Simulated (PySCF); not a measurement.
# CCSD(T)/ANO-RCC-MB (sfX2C) run of C2H3S− (SMILES C=C[S-])

What is the vertical ionisation energy of C2H3S− at CCSD(T)/ANO-RCC-MB (sfX2C)? The job is set up through a Python script.

The calculation is run with PySCF 2.14.0.

**1. The system as given**

The species is C2H3S− (6 atoms), meant as a singlet with charge -1. SMILES: `C=C[S-]`. The coordinates come from a GFN2-xTB relaxation.

Bond lengths: C1–C2 1.339 Å, C2–S3 1.705 Å, C1–H4 1.079 Å, C1–H5 1.084 Å, C2–H6 1.095 Å. Angles: C1–C2–S3 127.1°, C1–C2–H6 118.2°, S3–C2–H6 114.7°, C2–C1–H4 121.5°, C2–C1–H5 121.8°, H4–C1–H5 116.7°.

**2. A single-point energy at CCSD(T)/ANO-RCC-MB (sfX2C)**

The input, run.py:

```python
# C=C[S-]
from pyscf import gto, cc

molecule = gto.Mole()
molecule.atom = [
    ('C', (-0.460730, 0.221690, -0.536290)),
    ('C', (0.382310, -0.064990, 0.464320)),
    ('S', (0.942830, -1.607330, 0.925770)),
    ('H', (-0.871980, -0.551520, -1.166630)),
    ('H', (-0.761760, 1.239390, -0.754870)),
    ('H', (0.769320, 0.762760, 1.067700)),
]
molecule.charge = -1
molecule.max_memory = 1860
molecule.verbose = 3
molecule.basis = 'ano-rcc-mb'
molecule.build()

hf = molecule.RHF()
hf = hf.sfx2c1e()
hf.conv_tol = 1e-10
hf.kernel()
if not hf.converged:
    hf = hf.newton().run(hf.mo_coeff, hf.mo_occ)

mycc = cc.CCSD(hf, frozen=7)
mycc.kernel()
e_t = mycc.ccsd_t()
e_final = mycc.e_tot + e_t
print('E(%s) = %.9f' % ('CCSD(T)', e_final))
```

Started as:

```sh
OMP_NUM_THREADS=1 python run.py
```

The log of the run:

```text
converged SCF energy = -475.963804893473
E(CCSD) = -476.1143979156664  E_corr = -0.1505930221928578
CCSD(T) correction = -0.00263254634850153
E(CCSD(T)) = -476.117030462
```

Wall time 3.3 s (1 thread of Intel Xeon Platinum 8259CL at 2.50GHz (Skylake/Cascade Lake), shared host); peak memory 0.14 GiB.

**3. Doublet neutral C2H3S**

The input, calc.py:

```python
from pyscf import gto, cc

mol = gto.Mole()
mol.atom = '''
C       -0.460730       0.221690      -0.536290
C        0.382310      -0.064990       0.464320
S        0.942830      -1.607330       0.925770
H       -0.871980      -0.551520      -1.166630
H       -0.761760       1.239390      -0.754870
H        0.769320       0.762760       1.067700
'''
mol.basis = 'ano-rcc-mb'
mol.spin = 1
mol.verbose = 3
mol.max_memory = 1860
mol.build()

hf = mol.UHF()
hf = hf.sfx2c1e()
hf.conv_tol = 1e-10
hf.kernel()
if not hf.converged:
    hf = hf.newton().run(hf.mo_coeff, hf.mo_occ)

mycc = cc.CCSD(hf, frozen=7)
mycc.kernel()
e_t = mycc.ccsd_t()
energy = mycc.e_tot + e_t
print(f'total energy: {energy:.8f} hartree')
```

Started as:

```sh
OMP_NUM_THREADS=1 python calc.py
```

The log of the run:

```text
converged SCF energy = -475.948462368892  <S^2> = 0.98553769  2S+1 = 2.2230949
E(UCCSD) = -476.0915779489994  E_corr = -0.1431155801073611
UCCSD(T) correction = -0.00140964687121282
total energy: -476.09298760 hartree
```

Wall time 3.3 s (1 thread of Intel Xeon Platinum 8259CL at 2.50GHz (Skylake/Cascade Lake), shared host); peak memory 0.14 GiB.

**4. Outcome**

Level: CCSD(T)/ANO-RCC-MB (sfX2C), 7 core orbitals frozen.

```
                                                                         quantity          value
                                                     singlet C2H3S−: total energy  -476.11703 Eh
                              singlet C2H3S−: HOMO energy (Hartree–Fock orbitals)       -1.34 eV
                              singlet C2H3S−: LUMO energy (Hartree–Fock orbitals)       11.51 eV
            singlet C2H3S−: HOMO–LUMO gap (to an unbound level, set by the basis)       12.85 eV
                      singlet C2H3S−: correlation energy (7 core orbitals frozen)     -153.2 mEh
                                                   singlet C2H3S−: (T) correction      -2.63 mEh
                                                    singlet C2H3S−: T1 diagnostic          0.010
                                              doublet neutral C2H3S: total energy  -476.09299 Eh
                      doublet neutral C2H3S: dipole moment (Hartree–Fock density)         1.72 D
doublet neutral C2H3S: HOMO energy (Hartree–Fock orbitals) (highest over α and β)      -10.23 eV
 doublet neutral C2H3S: LUMO energy (Hartree–Fock orbitals) (lowest over α and β)        0.29 eV
               doublet neutral C2H3S: correlation energy (7 core orbitals frozen)     -144.5 mEh
                                            doublet neutral C2H3S: (T) correction      -1.41 mEh
                         doublet neutral C2H3S: ⟨S²⟩ of the reference determinant          0.986
                                             doublet neutral C2H3S: T1 diagnostic          0.034
                              vertical detachment energy (to the doublet neutral)       0.654 eV
```

The vertical ionisation energy comes to 0.65 eV (15.1 kcal/mol). In a minimal basis such a difference can be off by several eV, whatever the method. Mulliken charges (singlet C2H3S−) of the mean-field density run from -0.57 on S3 to +0.09 on H6. The triples (singlet C2H3S−) make up 1.7 % of the correlation energy. ⟨S²⟩ (doublet neutral C2H3S) is 0.99 where a pure doublet has 0.75: the reference is spin-contaminated. Mulliken charges (doublet neutral C2H3S) of the mean-field density run from -0.29 on C2 to +0.18 on H6; they depend strongly on the basis.
